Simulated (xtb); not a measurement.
The xtb input, for the 1-chloroethyl radical set to an excited quartet state (its ground state is a doublet):
```
$ xtb mol.xyz --gfn 0 --chrg 0 --uhf 3 --json

# file mol.xyz
7

C      0.04677316     0.70471225    -0.20454313
C      1.51515190     0.66822849    -0.06284299
Cl    -0.86044375    -0.68577280     0.14716918
H     -0.45045613     1.44149208    -0.80844228
H      1.90236896     1.68339302     0.00115825
H      1.80467594     0.11434297     0.82910532
H      1.99940461     0.18126514    -0.91938050
```

Question: What does this run give for the partial charges in atom order, total energy?

Answer: 
```
Quantity                                                                                  Result
-----------------------------  -----------------------------------------------------------------
partial charges in atom order  C1 -0.01, C2 -0.32, Cl3 -0.20, H4 0.11, H5 0.13, H6 0.15, H7 0.14
total energy                                                                         -10.4346 Eh
```
